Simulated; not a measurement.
Rock-salt SrS was calculated with PBE0-D3(BJ) (plane waves, PAW).

Run with plane-wave cutoff 460 eV, 8×8×8 k mesh, Fermi–Dirac smearing 0.01 eV, scalar-relativistic PAW data made under PBE.

Cell (relaxed at this level):

```cif
data_S4Sr4
_chemical_formula_sum 'Sr4 S4'
_space_group_name_H-M_alt 'Fm-3m'
_space_group_IT_number 225
_space_group_name_Hall '-F 4 2 3'
_cell_length_a 5.95438
_cell_length_b 5.95438
_cell_length_c 5.95438
_cell_angle_alpha 90.000
_cell_angle_beta 90.000
_cell_angle_gamma 90.000
loop_
_atom_site_label
_atom_site_type_symbol
_atom_site_symmetry_multiplicity
_atom_site_Wyckoff_symbol
_atom_site_fract_x
_atom_site_fract_y
_atom_site_fract_z
_atom_site_occupancy
Sr1 Sr 4 a 0.00000 0.00000 0.00000 1
S1 S 4 b 0.50000 0.50000 0.50000 1
```
(The calculation used a cell of 2 atoms; values per cell refer to that cell.)

Question: What does this level give for the band gap, Γ–Γ gap and pressure derivative B′ of the bulk modulus?

Answer: 
- band gap: 4.07 eV (on the SCF k mesh)
- Γ–Γ gap: 5.57 eV
- pressure derivative B′ of the bulk modulus: 4.3

Spin–orbit coupling is not included.

Computed values are for the static lattice.
